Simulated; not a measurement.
fcc Fe (high-temperature phase)

Calculation: LDA (plane waves, PAW).

Settings: plane-wave cutoff 500 eV, 28×28×20 k mesh (along the axes of the cell as run), Fermi–Dirac smearing 0.1 eV, no spin polarisation, no spin polarisation, scalar-relativistic PAW data made under PBE.

Cell (relaxed at this level):

```
Fe
1.0
    2.38658     0.00000     0.00000
    0.00000     2.38658     0.00000
    0.00000     0.00000     3.37524
Fe
2
Direct
  0.00000   0.00000   0.00000
  0.50000   0.50000   0.50000
```

For fcc Fe (high-temperature phase), the band gap is zero (no gap).

Note: the volume lies 19 % below that of the published cell.

The computed numbers hold no vibrational or temperature effects.

Computing time: around 3 core-minutes (rough).
